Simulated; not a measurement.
in.yaml

```yaml
crystal:
  periodic: [false, false, false]
  atoms:
    - {symbol: B, position_ang: [0.000000, 0.000000, 0.000000]}
    - {symbol: P, position_ang: [0.000000, 0.000000, 4.064000]}
basis:
  gaussian: {orbitals: "6-31G*"}
total_charge: 1
magnetization: {spin_polarized: false, initial_magnetization: 3}
correlation: {method: ccsdt_q_b, electrons: outside_noble_gas, diis_vectors: 1}
scf: {lower_state_search: full}
```

```sh
$ dft run in.yaml --threads 1 --pin off --events-out ev --progress --plain --max-ram 2393MiB
```

The program prints:

```
497 factors; integrals over basis functions are off by at most 1.3e-7 eV
mean field evaluation 1: about -9929.8370 eV, gradient 8.1e0 eV
mean field evaluation 2: about -9929.8407 eV, gradient 8.0e0 eV
mean field evaluation 4: about -9930.0403 eV, gradient 4.9e0 eV
mean field evaluation 8: about -9930.1812 eV, gradient 5.3e-1 eV
mean field evaluation 16: about -9930.1873 eV, gradient 1.3e-6 eV
mean field evaluation 32: about -9913.9873 eV, gradient 2.0e1 eV
mean field evaluation 64: about -9930.1873 eV, gradient 8.8e-3 eV
mean field evaluation 96: about -9930.1873 eV, gradient 1.4e-5 eV
mean field evaluation 128: about -9930.1873 eV, gradient 2.8e-5 eV
mean field evaluation 160: about -9927.9860 eV, gradient 2.7e-4 eV
...
mean field -9930.18732831 eV, -364.9276533925 hartree, gradient 1.3e-6 eV, S^2 3.750000; 9 other end points of the search recorded, 0 dependent functions left out
...
determinant -9930.18732831 eV, -364.9276533925 hartree, with singles and doubles -9933.79501442 eV, -365.0602334117 hartree
determinant -9927.98603513 eV, -364.8467573603 hartree, with singles and doubles -9931.51725410 eV, -364.9765272640 hartree
determinant -9927.83137548 eV, -364.8410737232 hartree, with singles and doubles -9931.37654071 eV, -364.9713561424 hartree
determinant -9927.83133341 eV, -364.8410721771 hartree, with singles and doubles -9931.51765502 eV, -364.9765419977 hartree
6 core orbitals not correlated: weight in the atoms' cores, before any rotation towards them, 1.000 or more for the frozen orbitals, at most 0.000 for the correlated occupied ones
reference -9930.18732831 eV, -364.9276533925 hartree; 5, 2 occupied and 23, 26 virtual orbitals, 497 factors
second order -2.48727514 eV of doubles, -0.00501655 eV of singles
...
cycle  45  -3.64863813 eV  change   -3.0e-7 eV  update   3.1e-6
cycle  46  -3.64863827 eV  change   -1.3e-7 eV  update   4.4e-6
cycle  47  -3.64863839 eV  change   -1.3e-7 eV  update   2.4e-6
cycle  48  -3.64863865 eV  change   -2.6e-7 eV  update   1.5e-6
cycle  49  -3.64863867 eV  change   -1.2e-8 eV  update   2.3e-6
cycle  50  -3.64863877 eV  change   -1.0e-7 eV  update   2.1e-6
cycle  51  -3.64863881 eV  change   -4.4e-8 eV  update   9.6e-7
cycle  52  -3.64863885 eV  change   -4.0e-8 eV  update   1.0e-6
cycle  53  -3.64863884 eV  change    1.6e-8 eV  update   1.4e-6
cycle  54  -3.64863892 eV  change   -8.3e-8 eV  update   8.3e-7
perturbative correction -0.00140322 eV, -0.0000515675 hartree
Total energy: -9933.83737045 eV, -365.0617899672 hartree
```

Ran on 1 thread of Intel Xeon, shared host: 6 s wall, 0.16 GiB peak host memory.
